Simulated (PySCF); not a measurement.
# The first ionisation energy along the halogens

All values are computed (PySCF 2.14, energy differences of UHF-based or UKS calculations, no spin-orbit coupling). Values in eV. The last column holds reference values (NIST; (s) semi-empirical, (t) theoretical, else measured). Unmarked ones compare directly (S terms, centres of terms, or small fine structure); those marked * lie between the lowest fine-structure levels and include a spin-orbit shift.

```
                                                                                       element                                   configurations     UHF     PBE    PBE0  r2SCAN  MP2 (valence)  SCS-MP2 (valence)  reference
     F (aug-cc-pVQZ with one added diffuse shell each of s, p, d, f, g type, non-relativistic)                      [He] 2s2 2p5 → [He] 2s2 2p4  15.652  17.657  17.446  17.537         17.395             17.402     17.427
Cl (aug-cc-pV(Q+d)Z with one added diffuse shell each of s, p, d, f, g type, non-relativistic)                      [Ne] 3s2 3p5 → [Ne] 3s2 3p4  11.766  12.973  12.956  12.994         12.870             12.888     12.974
Br (aug-cc-pVQZ-PP with one added diffuse shell each of s, p, d, f, g type with ECP10MDF, ECP)            [Ar] 3d10 4s2 4p5 → [Ar] 3d10 4s2 4p4  10.708  11.748  11.763  11.830         11.674             11.691     11.844
 I (aug-cc-pVQZ-PP with one added diffuse shell each of s, p, d, f, g type with ECP28MDF, ECP)            [Kr] 4d10 5s2 5p5 → [Kr] 4d10 5s2 5p4   9.537  10.501  10.524  10.530         10.390             10.410     10.519
At (aug-cc-pVQZ-PP with one added diffuse shell each of s, p, d, f, g type with ECP60MDF, ECP)  [Xe] 4f14 5d10 6s2 6p5 → [Xe] 4f14 5d10 6s2 6p4   8.973   9.949   9.960   9.925          9.792              9.813    9.318 *
```

| method | elements | mean error (eV) | mean absolute error (eV) | largest error (eV) |
| --- | --- | --- | --- | --- |
| UHF | 4 | -1.275 | 1.275 | -1.774 |
| PBE | 4 | 0.029 | 0.086 | 0.230 |
| PBE0 | 4 | -0.018 | 0.031 | -0.081 |
| r2SCAN | 4 | 0.032 | 0.039 | 0.110 |
| MP2 (valence) | 4 | -0.109 | 0.109 | -0.170 |
| SCS-MP2 (valence) | 4 | -0.093 | 0.093 | -0.153 |

For At a determinant mixes LS terms or the coupling is close to jj, so these rows are model values.

Errors include the incompleteness of the basis and the frozen core.

"Valence" correlates the outer s and p shells and, in groups 3 to 12 and the f block, the outer d or f shell, open or full, or the next shell where the ion has no valence electron left; the wider scheme adds the next inner shell.
